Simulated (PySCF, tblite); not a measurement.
# C3H8O: protonation

Wanted: protonation for C3H8O (`CCCO`).

Programs: tblite 0.8.0 and PySCF 2.14.0, with routines of our own; each step states its level. All values are computed. Atoms count from 0.

## Step 1: The system as given

12 atoms, charge 0, multiplicity 1; geometry from: start built from the parent or by distance geometry.

## Step 2: Optimising the geometry with GFN2-xTB

Job settings and geometry (Å):

```
{"job": {"kind": "relax", "xc": "GFN2-xTB", "basis": "xTB"}, "charge": 0, "multiplicity": 1}
C     -1.501000     0.004400     0.092400
C     -0.147600     0.096700    -0.552300
C      0.975500    -0.267200     0.472200
O      2.225600    -0.176700    -0.185800
H     -1.727000    -1.002600     0.479200
H     -1.618100     0.707500     0.926700
H     -2.283800     0.270700    -0.651500
H     -0.067700    -0.581300    -1.383900
H      0.042200     1.088200    -0.929600
H      0.947500     0.427800     1.324200
H      0.820300    -1.280200     0.845900
H      2.336600     0.711300    -0.489500
```

The run is started by

```bash
$ OMP_NUM_THREADS=1 python redox_run.py task.json out
```

The driver reads the jobs from task.json and runs them one after another.

The log of the run:

```text
step      E/eV     max force
  0    -396.06776    1.397
  1    -396.13169    0.525
  2    -396.13906    0.300
  3    -396.14510    0.260
  4    -396.15045    0.178
  5    -396.15302    0.148
  6    -396.15482    0.118
  7    -396.15620    0.102
  8    -396.15713    0.075
  9    -396.15769    0.061
 10    -396.15810    0.053
 11    -396.15842    0.047
 12    -396.15863    0.042
 13    -396.15875    0.027
 14    -396.15881    0.023
 15    -396.15887    0.023
 16    -396.15893    0.026
 17    -396.15900    0.024
 18    -396.15907    0.029
 19    -396.15915    0.026
 20    -396.15922    0.030
 21    -396.15927    0.024
 22    -396.15931    0.018
 23    -396.15935    0.018
 24    -396.15937    0.011
 25    -396.15938    0.009
```

Along the way:

| step | energy from step 0 (eV) | largest force (eV/Å) |
| --- | --- | --- |
| 0 | 0.0000 | 1.3974 |
| 1 | -0.0639 | 0.5253 |
| 2 | -0.0713 | 0.3002 |
| 3 | -0.0773 | 0.2596 |
| 4 | -0.0827 | 0.1784 |
| 5 | -0.0853 | 0.1481 |
| 6 | -0.0871 | 0.1177 |
| 7 | -0.0884 | 0.1025 |
| 8 | -0.0894 | 0.0750 |
| 9 | -0.0899 | 0.0607 |
| 10 | -0.0903 | 0.0535 |
| 11 | -0.0907 | 0.0471 |
| 12 | -0.0909 | 0.0424 |
| 13 | -0.0910 | 0.0273 |
| 14 | -0.0910 | 0.0228 |
| 15 | -0.0911 | 0.0230 |
| 16 | -0.0912 | 0.0260 |
| 17 | -0.0912 | 0.0241 |
| 18 | -0.0913 | 0.0292 |
| 19 | -0.0914 | 0.0259 |
| 20 | -0.0915 | 0.0297 |
| 21 | -0.0915 | 0.0236 |
| 22 | -0.0915 | 0.0184 |
| 23 | -0.0916 | 0.0182 |
| 24 | -0.0916 | 0.0110 |
| 25 | -0.0916 | 0.0090 |

Close pairs (by a distance rule), those that changed most:

| bond | before (Å) | after (Å) | change (Å) |
| --- | --- | --- | --- |
| C1–C2 | 1.563 | 1.529 | -0.034 |
| C0–H6 | 1.112 | 1.087 | -0.025 |
| C0–C1 | 1.502 | 1.523 | +0.021 |
| O3–H11 | 0.945 | 0.964 | +0.019 |
| C1–H8 | 1.078 | 1.094 | +0.017 |
| C1–H7 | 1.076 | 1.092 | +0.016 |
| C0–H4 | 1.102 | 1.088 | -0.015 |
| C0–H5 | 1.097 | 1.088 | -0.009 |

The final coordinates are the input of the step that follows.

## Step 3: Harmonic vibrations with GFN2-xTB

Job settings and geometry (Å):

```
{"job": {"kind": "ir", "xc": "GFN2-xTB", "basis": "xTB"}, "charge": 0, "multiplicity": 1}
C     -1.523220     0.008992     0.095767
C     -0.145559     0.097644    -0.546660
C      0.962555    -0.242678     0.450208
O      2.248131    -0.195065    -0.122631
H     -1.706389    -0.996804     0.466686
H     -1.599125     0.702059     0.931136
H     -2.295754     0.256442    -0.628075
H     -0.082390    -0.591356    -1.391197
H      0.016115     1.110393    -0.928478
H      0.902381     0.436244     1.314607
H      0.843055    -1.267145     0.810412
H      2.382595     0.679904    -0.503829
```

The log of the run:

```text
mode    cm-1     km/mol
  1     111.3      2.85
  2     225.8      2.83
  3     272.0      3.78
  4     350.4    152.82
  5     455.0     14.92
  6     791.2      9.16
  7     903.0      6.01
  8     922.7      9.77
  9    1060.3    100.16
 10    1087.3      2.13
 11    1104.0     22.16
 12    1125.6      1.09
 13    1220.8      6.66
 14    1264.7      6.04
 15    1299.0      7.36
 16    1332.3     51.37
 17    1365.2     26.02
 18    1415.3      2.15
 19    1483.5      0.74
 20    1494.5      0.05
 21    1501.5      3.37
 22    1504.4      2.60
 23    2862.0     75.10
 24    2952.0     34.77
 25    2982.3     42.68
 26    2989.1     29.86
 27    3031.3     53.53
 28    3038.0     46.11
 29    3042.1     26.34
 30    3542.1      5.86
ZPE 279.500  H(298)-E 296.459  G(298)-E 206.653 kJ/mol  S 301.21 J/(mol K)
```

Which atoms move in the most intense modes:

| cm⁻¹ | km/mol | atoms |
| --- | --- | --- |
| 350 | 152.8 | H11 79 % |
| 1060 | 100.2 | H10 20 %, O3 18 %, H11 16 %, C2 13 % |
| 1332 | 51.4 | H11 33 %, H10 19 %, H8 15 % |
| 2862 | 75.1 | H9 93 % |
| 2952 | 34.8 | H8 86 % |
| 2982 | 42.7 | H10 89 % |
| 3031 | 53.5 | H5 84 % |
| 3038 | 46.1 | H4 65 %, H6 25 % |

## Step 4: Optimising the geometry at PBE0-D3(BJ)/def2-SVP

The job, as its differences from that of step 3:

```diff
@@ -1,2 +1,2 @@
-{"job": {"kind": "ir", "xc": "GFN2-xTB", "basis": "xTB"}, "charge": 0, "multiplicity": 1}
+{"job": {"xc": "PBE0", "basis": "def2-SVP", "d3": "d3bj", "grid": 1, "kind": "geom"}, "charge": 0, "multiplicity": 1}
 C     -1.523220     0.008992     0.095767
```

The log of the run:

```text
step   0  E = -193.98487155  max force = 0.016066
step   1  E = -193.98597384  max force = 0.002894
step   2  E = -193.98599290  max force = 0.000227
step   3  E = -193.98598914  max force = 0.000331
step   4  E = -193.98598831  max force = 0.000196
optimisation converged
```

Wall time 11 s (1 thread of Arm Neoverse V2, shared host).

Along the way:

| step | energy from step 0 (eV) | largest force component (eV/Å) |
| --- | --- | --- |
| 0 | 0.0000 | 0.8261 |
| 1 | -0.0300 | 0.1488 |
| 2 | -0.0305 | 0.0117 |
| 3 | -0.0304 | 0.0170 |
| 4 | -0.0304 | 0.0101 |

Close pairs (by a distance rule), those that changed most:

| bond | before (Å) | after (Å) | change (Å) |
| --- | --- | --- | --- |
| C0–H4 | 1.088 | 1.102 | +0.014 |
| C0–H5 | 1.088 | 1.102 | +0.014 |
| C0–H6 | 1.087 | 1.100 | +0.013 |
| C1–H8 | 1.094 | 1.106 | +0.012 |
| C1–H7 | 1.092 | 1.103 | +0.011 |
| C2–H10 | 1.093 | 1.103 | +0.010 |
| C2–H9 | 1.101 | 1.111 | +0.010 |
| C1–C2 | 1.529 | 1.520 | -0.009 |

The final coordinates are the input of the step that follows.

| at the end point | value |
| --- | --- |
| point group (found at 0.08 Å tolerance) | C1 |
| rotational constants (GHz, main isotopes) | 26.269, 3.789, 3.558 |
| dipole moment (D) | 1.63 |

## Step 5: Harmonic vibrations (C₃H₈O): PBE0-D3(BJ)/def2-SVP

Job settings and geometry (Å):

```
{"job": {"xc": "PBE0", "basis": "def2-SVP", "d3": "d3bj", "grid": 2, "kind": "hessian"}, "charge": 0, "multiplicity": 1}
C     -1.527663     0.003595     0.043450
C     -0.127105     0.087918    -0.540152
C      0.963426    -0.224110     0.472241
O      2.252331    -0.208735    -0.077791
H     -1.742513    -1.008695     0.421602
H     -1.656654     0.702858     0.885342
H     -2.294035     0.245480    -0.707397
H     -0.016443    -0.606730    -1.389488
H      0.046424     1.100992    -0.948416
H      0.875201     0.469254     1.335411
H      0.811890    -1.238764     0.876528
H      2.414724     0.674617    -0.424445
```

The log of the run:

```text
coarse grid: 9304 points
cycle   1  E = -193.8787986597  dE =  2.164e-01  |g| = 6.035e-01  |ddm| = 3.172e+00
cycle   2  E = -193.8346419210  dE =  4.416e-02  |g| = 7.851e-01  |ddm| = 1.470e+00
cycle   3  E = -193.9522038830  dE = -1.176e-01  |g| = 5.868e-02  |ddm| = 9.212e-01
cycle   4  E = -193.9527870287  dE = -5.831e-04  |g| = 2.729e-02  |ddm| = 7.319e-02
cycle   5  E = -193.9529718532  dE = -1.848e-04  |g| = 3.259e-03  |ddm| = 2.870e-02
cycle   6  E = -193.9529741839  dE = -2.331e-06  |g| = 6.592e-04  |ddm| = 3.517e-03
final grid: 87808 points
cycle   7  E = -193.9859983359  dE = -2.000e-05  |g| = 8.046e-03  |ddm| = 2.122e-02
cycle   8  E = -193.9859880047  dE =  1.033e-05  |g| = 1.071e-02  |ddm| = 1.683e-02
cycle   9  E = -193.9860134470  dE = -2.544e-05  |g| = 7.455e-04  |ddm| = 9.769e-03
cycle  10  E = -193.9860135626  dE = -1.157e-07  |g| = 1.190e-04  |ddm| = 8.641e-04
cycle  11  E = -193.9860135655  dE = -2.838e-09  |g| = 2.209e-05  |ddm| = 1.186e-04
cycle  12  E = -193.9860135656  dE = -1.108e-10  |g| = 7.833e-06  |ddm| = 2.920e-05
cycle  13  E = -193.9860135656  dE = -1.342e-11  |g| = 1.492e-06  |ddm| = 7.424e-06
converged SCF energy = -193.9860135656

mode    cm-1
  1     140.2
  2     233.4
  3     262.5
  4     327.7
  5     472.5
  6     764.5
  7     886.4
  8     900.8
  9    1071.4
 10    1094.4
 11    1136.8
 12    1160.0
 13    1238.3
 14    1302.4
 15    1322.8
 16    1384.0
 17    1403.6
 18    1428.4
 19    1465.4
 20    1470.5
 21    1478.2
 22    1497.4
 23    2987.1
 24    3039.6
 25    3052.9
 26    3093.1
 27    3109.5
 28    3141.5
 29    3155.2
 30    3879.7
ZPE 286.507  H(298)-E 303.368  G(298)-E 213.854 kJ/mol  S 300.23 J/(mol K)
```

It took 1.7 min on 1 thread of Arm Neoverse V2, shared host; peak memory 1.4 GiB.

Zero-point energy 286.51 kJ/mol (xTB gave 279.50).

## Step 6: Single point (C₃H₈O): wB97X-D3(BJ)/def2-TZVP

Geometry: PBE0-D3(BJ)/def2-SVP.

The job, as its differences from that of step 5:

```diff
@@ -1,2 +1,2 @@
-{"job": {"xc": "PBE0", "basis": "def2-SVP", "d3": "d3bj", "grid": 2, "kind": "hessian"}, "charge": 0, "multiplicity": 1}
+{"job": {"kind": "sp", "xc": "wB97X", "basis": "def2-TZVP", "d3": "d3bj", "grid": 2}, "charge": 0, "multiplicity": 1}
 C     -1.527663     0.003595     0.043450
```

The log of the run:

```text
coarse grid: 9304 points
cycle   1  E = -194.4587937459  dE =  3.703e-01  |g| = 5.794e-01  |ddm| = 2.214e+00
cycle   2  E = -194.4643456287  dE = -5.552e-03  |g| = 6.007e-01  |ddm| = 7.674e-01
cycle   3  E = -194.5220549506  dE = -5.771e-02  |g| = 3.885e-02  |ddm| = 3.848e-01
cycle   4  E = -194.5223637227  dE = -3.088e-04  |g| = 1.395e-02  |ddm| = 3.637e-02
cycle   5  E = -194.5224101298  dE = -4.641e-05  |g| = 4.290e-03  |ddm| = 1.421e-02
cycle   6  E = -194.5224147561  dE = -4.626e-06  |g| = 5.305e-04  |ddm| = 3.782e-03
final grid: 87808 points
cycle   7  E = -194.5142240216  dE = -4.360e-05  |g| = 4.031e-03  |ddm| = 2.622e-02
cycle   8  E = -194.5142246819  dE = -6.603e-07  |g| = 3.753e-03  |ddm| = 4.339e-03
cycle   9  E = -194.5142270894  dE = -2.407e-06  |g| = 3.921e-04  |ddm| = 2.046e-03
cycle  10  E = -194.5142271169  dE = -2.750e-08  |g| = 1.797e-04  |ddm| = 4.221e-04
cycle  11  E = -194.5142271244  dE = -7.512e-09  |g| = 2.178e-05  |ddm| = 1.730e-04
converged SCF energy = -194.5142271244
```

It took 5.3 s on 1 thread of Arm Neoverse V2, shared host; peak memory 0.63 GiB.

## Step 7: Optimising the geometry with GFN2-xTB

This step treats C3H9O+, `CCC[OH2+]`.

Job settings and geometry (Å):

```
{"job": {"kind": "relax", "xc": "GFN2-xTB", "basis": "xTB"}, "charge": 1, "multiplicity": 1}
C     -1.511400    -0.002500     0.038200
C     -0.137800     0.096600    -0.563200
C      0.980900    -0.231700     0.475400
O      2.249800    -0.194100    -0.098400
H     -1.745700    -1.012500     0.432900
H     -1.667700     0.701100     0.876600
H     -2.293600     0.251300    -0.718400
H     -0.005000    -0.597700    -1.384500
H      0.055400     1.094200    -0.949600
H      0.865800     0.466600     1.340700
H      0.805000    -1.242700     0.869700
H      2.406300     0.667900    -0.424600
H      2.241600    -0.624900    -0.958400
```

The log of the run:

```text
step      E/eV     max force
  0    -396.85996    3.384
  1    -397.11995    0.935
  2    -397.17058    0.688
  3    -397.20885    0.493
  4    -397.22568    0.446
  5    -397.23386    0.216
  6    -397.23744    0.149
  7    -397.23952    0.202
  8    -397.24214    0.199
  9    -397.24423    0.118
 10    -397.24582    0.108
 11    -397.24714    0.108
 12    -397.24851    0.115
 13    -397.24978    0.102
 14    -397.25088    0.109
 15    -397.25184    0.085
 16    -397.25269    0.087
 17    -397.25327    0.061
 18    -397.25356    0.037
 19    -397.25372    0.028
 20    -397.25390    0.043
 21    -397.25415    0.059
 22    -397.25447    0.057
 23    -397.25479    0.058
 24    -397.25507    0.056
 25    -397.25531    0.036
 26    -397.25551    0.037
 27    -397.25566    0.024
 28    -397.25576    0.024
 29    -397.25583    0.018
 30    -397.25587    0.016
 31    -397.25589    0.013
 32    -397.25591    0.012
 33    -397.25593    0.013
 34    -397.25596    0.013
 35    -397.25598    0.012
 36    -397.25601    0.017
 37    -397.25605    0.022
 38    -397.25611    0.023
 39    -397.25616    0.021
 40    -397.25621    0.020
 41    -397.25624    0.018
 42    -397.25628    0.017
 43    -397.25632    0.016
 44    -397.25634    0.011
 45    -397.25636    0.012
 46    -397.25637    0.011
 47    -397.25638    0.009
```

The steps of the relaxation: (not every step is listed)

| step | energy from step 0 (eV) | largest force (eV/Å) |
| --- | --- | --- |
| 0 | 0.0000 | 3.3838 |
| 1 | -0.2600 | 0.9355 |
| 2 | -0.3106 | 0.6882 |
| 3 | -0.3489 | 0.4926 |
| 4 | -0.3657 | 0.4462 |
| 5 | -0.3739 | 0.2161 |
| 6 | -0.3775 | 0.1492 |
| 7 | -0.3796 | 0.2024 |
| 8 | -0.3822 | 0.1988 |
| 11 | -0.3872 | 0.1080 |
| 14 | -0.3909 | 0.1091 |
| 17 | -0.3933 | 0.0614 |
| 20 | -0.3939 | 0.0426 |
| 23 | -0.3948 | 0.0576 |
| 26 | -0.3956 | 0.0373 |
| 29 | -0.3959 | 0.0177 |
| 32 | -0.3959 | 0.0124 |
| 35 | -0.3960 | 0.0124 |
| 38 | -0.3961 | 0.0228 |
| 41 | -0.3963 | 0.0181 |
| 42 | -0.3963 | 0.0166 |
| 43 | -0.3964 | 0.0157 |
| 44 | -0.3964 | 0.0110 |
| 45 | -0.3964 | 0.0124 |
| 46 | -0.3964 | 0.0107 |
| 47 | -0.3964 | 0.0088 |

Distances of close pairs at the start and the end, largest changes first:

| bond | before (Å) | after (Å) | change (Å) |
| --- | --- | --- | --- |
| C2–O3 | 1.393 | 1.486 | +0.093 |
| O3–H11 | 0.935 | 0.982 | +0.048 |
| C1–C2 | 1.561 | 1.515 | -0.046 |
| C0–H6 | 1.117 | 1.085 | -0.032 |
| C2–H9 | 1.118 | 1.091 | -0.027 |
| C0–C1 | 1.503 | 1.527 | +0.025 |
| C0–H4 | 1.109 | 1.086 | -0.024 |
| O3–H12 | 0.962 | 0.982 | +0.020 |

The end geometry stands in the next job.

## Step 8: Infrared spectrum with GFN2-xTB

Job settings and geometry (Å):

```
{"job": {"kind": "ir", "xc": "GFN2-xTB", "basis": "xTB"}, "charge": 1, "multiplicity": 1}
C     -1.537733     0.002789     0.056874
C     -0.153748     0.106361    -0.580705
C      0.903895    -0.235529     0.448831
O      2.282526    -0.151360    -0.099290
H     -1.720549    -1.003136     0.422547
H     -1.635725     0.697631     0.885481
H     -2.300197     0.240348    -0.677631
H     -0.098625    -0.585296    -1.424183
H     -0.006950     1.123205    -0.951489
H      0.881559     0.450773     1.296787
H      0.795259    -1.256960     0.816592
H      2.456611     0.764036    -0.410356
H      2.377296    -0.781460    -0.847008
```

The log of the run:

```text
mode    cm-1     km/mol
  1     102.1      5.63
  2     213.5     36.43
  3     243.7     51.19
  4     254.9      7.45
  5     418.1     12.41
  6     795.1     23.78
  7     848.7    153.25
  8     854.4      2.72
  9     898.9    177.49
 10     928.4      8.08
 11     955.2    175.35
 12    1077.0      4.66
 13    1135.9     15.99
 14    1165.1      3.68
 15    1213.4      4.49
 16    1248.6      4.15
 17    1262.4     19.68
 18    1313.8      4.18
 19    1391.2    152.97
 20    1421.5     16.10
 21    1434.6      7.98
 22    1476.1      2.59
 23    1484.4     10.05
 24    1485.7     15.61
 25    2985.5     15.67
 26    2990.7     14.01
 27    3026.6      0.84
 28    3029.0      0.06
 29    3066.3     15.34
 30    3066.3     12.36
 31    3079.5      2.32
 32    3241.5    188.44
 33    3250.6     80.42
ZPE 307.193  H(298)-E 325.121  G(298)-E 233.288 kJ/mol  S 308.01 J/(mol K)
```

The strongest bands and the atoms that carry them (share of the mass-weighted mode):

| cm⁻¹ | km/mol | atoms |
| --- | --- | --- |
| 214 | 36.4 | H11 21 %, H12 21 %, H6 20 %, H4 16 % |
| 244 | 51.2 | H12 24 %, H11 23 %, H6 13 %, H4 11 % |
| 849 | 153.2 | C2 50 %, O3 37 % |
| 899 | 177.5 | H12 29 %, H11 29 %, C2 15 %, O3 11 % |
| 955 | 175.3 | H6 31 %, C2 12 %, C0 11 % |
| 1391 | 153.0 | H11 41 %, H12 41 % |
| 3242 | 188.4 | H12 49 %, H11 43 % |
| 3251 | 80.4 | H11 51 %, H12 45 % |

(Continued in part 2 of 3.)
